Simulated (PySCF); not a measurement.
Isomers of C4H8. All species are isolated molecules in the gas phase. One relaxed conformer stands for each flexible species; it need not be the lowest. Strings in code marks are SMILES.

Level of theory: PBE-D3(BJ)/def2-TZVP // PBE0-D3(BJ)/def2-TZVP (PySCF). 

```tsv
species	HOMO (eV)	dipole moment (D)	LUMO (eV)
`C1(C)CC1`	-6.60	___	–
`C=CCC` (C–C–C–C torsion 120°)	___	–	___
`CC(C)=C`	-5.93	0.58	-0.47
`C/C=C/C`	-5.78	0.00	-0.30
`C/C=C\C`	-5.78	0.25	-0.25
`C1CCC1`	-7.22	0.00	–
```

Task: Fill in the missing entries.

Result: 
- `C1(C)CC1`, dipole moment (D): 0.14
- `C=CCC` (C–C–C–C torsion 120°), HOMO (eV): -6.25
- `C=CCC` (C–C–C–C torsion 120°), LUMO (eV): -0.65
